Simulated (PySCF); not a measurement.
Lewis adducts of Al(CH3)3. All species are isolated molecules in the gas phase. One relaxed conformer stands for each flexible species; it need not be the lowest. Strings in code marks are SMILES. All members: neutral, multiplicity 1. Level: M06-2X/def2-TZVP // PBE0-D3(BJ)/def2-SVP (PySCF). Delta-SCF ions had no search for a lower state.  The removal energy is E(N − 1 electrons) − E(N electrons) at the parent's geometry; ε(HOMO) is measured against the vacuum level.

| species | −ε(HOMO) (eV) | vertical ionisation energy (Delta-SCF) (eV) |
|---|---|---|
| [Al(CH3)3(CH3CN)] | 7.69 | 8.62 |
| [Al(CH3)3(NCH)] | 7.91 | 8.88 |
| [Al(CH3)3(N(CH3)3)] | 7.96 | withheld |
| [Al(CH3)3(CH3OH)] | 7.98 | 8.96 |
| `S` | 8.69 | 10.42 |
| `c1ccncc1` | 8.73 | 9.81 |
| `C#N` | 11.78 | 13.66 |

Problem. Fit vertical ionisation energy (Delta-SCF) = a + b·x to the 6 complete rows by least squares, with x = −ε(HOMO) in eV. Give a, b and the rms residual, and predict the withheld value.

Solution. Means of the 6 rows: x̄ = 8.7967, ȳ = 10.058 eV. Σ(x − x̄)² = 11.594 and Σ(x − x̄)(y − ȳ) = 14.256, so b = 1.230 and a = ȳ − b·x̄ = -0.762 eV. The rms residual is 0.223 eV. At x = 7.96 the line gives 9.03 eV. The run for [Al(CH3)3(N(CH3)3)] gave 8.86 eV, so the line is off by 0.17 eV, within twice the rms residual.

Codes: PySCF.
